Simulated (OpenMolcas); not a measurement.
**CH (SMILES [CH]) at 6 levels**

Wanted: a comparison of 6 runs (U-r2SCAN/6-31G**, UM06-2X/6-31G**, UPBE/6-31G**, UPBE0/6-31G**, USVWN5/6-31G**, ROMP2/6-31G**) of CH. 

Program for the calculation: OpenMolcas 26.06.

4 further runs of the same task are left out: 4 set aside as unsound or not needed.

### 1 The structure to begin with

CH: 2 atoms, total charge 0, spin state doublet. SMILES: `[CH]`. The coordinates come from a PBE0-D4/def2-TZVP relaxation.

Bond lengths: C1–H2 1.122 Å.

### 2 A single-point energy at U-r2SCAN/6-31G(d,p) (spherical functions) (run 1)

calc.input reads:

```
>>> EXPORT MOLCAS_PRINT=2
&gateway
baslib=$CurrDir
basisset
C.6-31Gss....
C1 0.000000 0.000000 -0.004060 angstrom
End of Basis
basisset
H.6-31Gss....
H2 0.000000 0.000000 1.118400 angstrom
End of Basis
&seward
gridinput
Grid=UltraFine
End of Grid
&scf
uhf
spin=2
ksdft=2
1.0 MGGA_X_R2SCAN
1.0 MGGA_C_R2SCAN
thresholds=1e-10 1e-07 1e-07 1e-05
prorbitals=1 1
```

The basis set 6-31G** is read from a file made from the Basis Set Exchange's data (not shown).

Launch:

```sh
export MOLCAS_MEM=1860
pymolcas calc.input > calc.log
```

Log:

```text
--- Start Module: gateway ---
[...]
--- Stop Module: gateway /rc=_RC_ALL_IS_WELL_ ---
--- Start Module: seward ---
[...]
      Basis functions           19
--- Stop Module: seward /rc=_RC_ALL_IS_WELL_ ---
--- Start Module: scf ---
[...]
       Convergence after  29 Iterations
[...]
::    Total KS-DFT energy                             -38.4449819009
[...]
      Total spin, S                                     0.5018135138
[...]
      Total electronic charge=    7.000000
      Total            charge=   -0.000000
[...]
      Dipole Moment (debye):
      Origin of the operator (angstrom)=    0.0000    0.0000    0.0829
                   X=  2.2101E-09               Y=  3.6014E-09               Z=  1.4266E+00           Total=  1.4266E+00
      Quadrupole Moment (debye*angstrom):
[...]
--- Stop Module: scf /rc=_RC_ALL_IS_WELL_ ---
[...]
```

It took 8.4 s on 1 thread of Arm Neoverse V2, shared host; peak memory 0.37 GiB.

### 3 A single-point energy at UM06-2X/6-31G(d,p) (spherical functions) (run 2)

calc.inp reads:

```
&GATEWAY
 BASLIB=$CurrDir
 BASISSET
 C.6-31Gss....
 C1 0.000000 0.000000 -0.004060 angstrom
 End of Basis
 BASISSET
 H.6-31Gss....
 H2 0.000000 0.000000 1.118400 angstrom
 End of Basis

&SEWARD
 GRIDINPUT
 Grid=UltraFine
 End of Grid

&SCF
 UHF
 SPIN=2
 KSDFT=M062X
 THRESHOLDS=1e-10 1e-07 1e-07 1e-05
 PRORBITALS=1 1
```

The basis set 6-31G** is read from a file made from the Basis Set Exchange's data (not shown).

Launch:

```sh
export MOLCAS_MEM=1860
pymolcas calc.inp > calc.log
```

Log:

```text
--- Start Module: gateway ---
[...]
--- Stop Module: gateway /rc=_RC_ALL_IS_WELL_ ---
--- Start Module: seward ---
[...]
      Basis functions           19
--- Stop Module: seward /rc=_RC_ALL_IS_WELL_ ---
--- Start Module: scf ---
[...]
       Convergence after  59 Iterations
[...]
::    Total KS-DFT energy                             -38.4543119140
[...]
      Total spin, S                                     0.5008484678
[...]
      Total electronic charge=    7.000000
      Total            charge=   -0.000000
[...]
      Dipole Moment (debye):
      Origin of the operator (angstrom)=    0.0000    0.0000    0.0829
                   X=  5.8580E-08               Y=  9.8747E-08               Z=  1.4370E+00           Total=  1.4370E+00
      Quadrupole Moment (debye*angstrom):
[...]
--- Stop Module: scf /rc=_RC_ALL_IS_WELL_ ---
[...]
```

It took 15 s on 1 thread of Arm Neoverse V2, shared host; peak memory 0.37 GiB.

Runs 3 to 5 aren't shown in full; the table further down has their settings and results.

### 4 The energy at ROMP2/6-31G(d,p) (spherical functions) (run 6)

calc.inp reads:

```
* CH ROMP2
>>> EXPORT MOLCAS_PRINT=2
&GATEWAY
BasLib=$CurrDir
BasisSet
C.6-31Gss....
C1 0.000000 0.000000 -0.004060 angstrom
End of Basis
BasisSet
H.6-31Gss....
H2 0.000000 0.000000 1.118400 angstrom
End of Basis
&SEWARD
&SCF
UHF
Spin=2
Thresholds=1e-10 1e-07 1e-07 1e-05
PrOrbitals=1 1
&RASSCF
FileOrb=$Project.UnaOrb
Spin=2
Nactel=1 0 0
Inactive=3
Ras2=1
OutOrbitals=Canonical
OrbListing=Nothing
&CASPT2
IPEA=0.0
Frozen=1
```

The basis set 6-31G** is read from a file made from the Basis Set Exchange's data (not shown).

Launch:

```sh
export MOLCAS_MEM=1860
pymolcas calc.inp > calc.log
```

Log:

```text
--- Start Module: gateway ---
[...]
--- Stop Module: gateway /rc=_RC_ALL_IS_WELL_ ---
[...]
      Basis functions           19
[...]
       Convergence after  11 Iterations
[...]
::    Total SCF energy                                -38.2664752862
[...]
      Total spin, S                                     0.5029186106
[...]
--- Start Module: rasscf ---
[...]
      Number of active orbitals                  1
[...]
      Spin quantum number                      0.5
[...]
      Active orbitals                            1
[...]
      Number of CSFs                             1
[...]
      Number of root(s) required                 1
[...]
      Convergence after  7 iterations
[...]
      printout of CI-coefficients larger than  0.05 for root  1
      energy=     -38.262944
      conf/sym  1     Coeff  Weight
             1  u   1.00000 1.00000
      Natural orbitals and occupation numbers for root  1
      sym 1:   1.000000
      ************************************************************************************************************************
      *                                                    Final results                                                     *
[...]
::    RASSCF root number  1 Total energy:    -38.26294411
[...]
      Total electronic charge=    7.000000
      Total            charge=   -0.000000
[...]
      Dipole Moment (debye):
      Origin of the operator (angstrom)=    0.0000    0.0000    0.0829
                   X=  6.7983E-14               Y=  6.8628E-13               Z=  1.5520E+00           Total=  1.5520E+00
      Quadrupole Moment (debye*angstrom):
[...]
--- Stop Module: rasscf /rc=_RC_ALL_IS_WELL_ ---
--- Start Module: caspt2 ---
[...]
 ###    WARNING: User changed nr of frozen orbitals.                         ###
 ###############################################################################
[...]
      E2 (Variational):          -0.0853081511
      Total energy:             -38.3482522629
[...]
      Reference weight:           0.96896
[...]
::    CASPT2 Root  1     Total energy:    -38.34825226
[...]
--- Stop Module: caspt2 /rc=_RC_ALL_IS_WELL_ ---
[...]
```

Run time: 2 s. Hardware: 1 thread of Arm Neoverse V2, shared host; peak memory 0.37 GiB.

### 5 Overview of the runs

| run | level | integration grid | frozen core orbitals | energy (Eh) | dipole moment (D) | HOMO energy (eV) | LUMO energy (eV) | wall time |
| --- | --- | --- | --- | --- | --- | --- | --- | --- |
| 1 | U-r2SCAN/6-31G** (spherical functions) | UltraFine | – | -38.444982 | 1.43 | -5.98 | -4.45 | 8.4 s |
| 2 | UM06-2X/6-31G** (spherical functions) | UltraFine | – | -38.454312 | 1.44 | -8.10 | -2.00 | 15 s |
| 3 | UPBE/6-31G** (spherical functions) | UltraFine | – | -38.412347 | 1.37 | -5.40 | -4.86 | 3.6 s |
| 4 | UPBE0/6-31G** (spherical functions) | UltraFine | – | -38.421906 | 1.44 | -7.06 | -3.38 | 3.3 s |
| 5 | USVWN5/6-31G** (spherical functions) | UltraFine | – | -38.071728 | 1.41 | -5.32 | -5.24 | 2.5 s |
| 6 | ROMP2/6-31G** (spherical functions) | – | 1 | -38.348252 | – | – | – | 2 s |

### 6 Summary of results

```
           quantity         value
run 6: total energy  -38.34825 Eh
```

**Reading.** Over runs 1, 2, 3, 4, 5 the dipole moment (its size) runs from 1.37 D (UPBE/6-31G**) to 1.44 D (UM06-2X/6-31G**). Totals of different functionals can't be ranked against each other. All runs together took 35 s, the longest 15 s.
